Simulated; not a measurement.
Born–Oppenheimer molecular dynamics of BFH3N (6 atoms, charge 0, multiplicity 1). It starts from a relaxed structure.

The calculation used an electronic-structure code, RKS PBE-D4/6-31G*.

```yaml
ensemble: NVE (velocity Verlet)
time_step: 0.5 fs
steps_asked: 150
starting_velocities_drawn_for: 1500 K
seed: 369141
```

First frame:

```xyz
6
Properties=species:S:1:pos:R:3
B 0.008 0.005 0.072
N -0.001 0.000 1.476
H -0.851 -0.105 2.027
H 0.846 0.104 2.027
H 1.038 0.134 -0.543
F -1.152 -0.138 -0.604
```

**Question.** What does the run give?

**Answer.** The run went to its last step.

```json
{"steps done": "150", "time covered": "75 fs", "mean temperature over the second half": "684 K", "spread of the potential energy over the second half": "15.5 meV per atom", "mean potential energy of the second half above the start": "70.6 meV per atom"}
```

The conserved energy stayed within 0.38 meV per atom of its start (net change 0.17 meV per atom), so the integration is sound. The temperature averaged 0.46 of the 1500 K drawn at the start: a run that starts near a minimum puts about half its kinetic energy into the potential. A run of 0.075 ps of so small a system gives no equilibrium averages.

**Question.** What happens to the structure?

**Answer.** The same pairs are bonded in the first frame and the last. Pairs count as bonded within 1.25 times the sum of covalent radii (0.12 Å more for H–H). The details hang on the random start.

**Question.** How do temperature and energy run in time?

**Answer.** 
```
time (fs)  T (K)  potential energy less start (eV)  conserved less start (meV/atom)
      0.0   1500                             0.000                             0.00
      6.0    615                             0.460                             0.31
     12.0    459                             0.540                             0.32
     18.0    561                             0.487                             0.24
     24.0    624                             0.454                             0.24
     30.0    964                             0.279                             0.28
     36.0    841                             0.342                             0.29
     42.0    538                             0.498                             0.16
     48.0    842                             0.341                             0.09
     54.0    538                             0.499                             0.33
     60.0   1096                             0.209                             0.05
     66.0    723                             0.402                             0.08
     72.0    491                             0.523                             0.26
```

Run time: 2.3 min on 1 thread of Arm Neoverse V1 (shared host), peak memory 0.091 GiB.
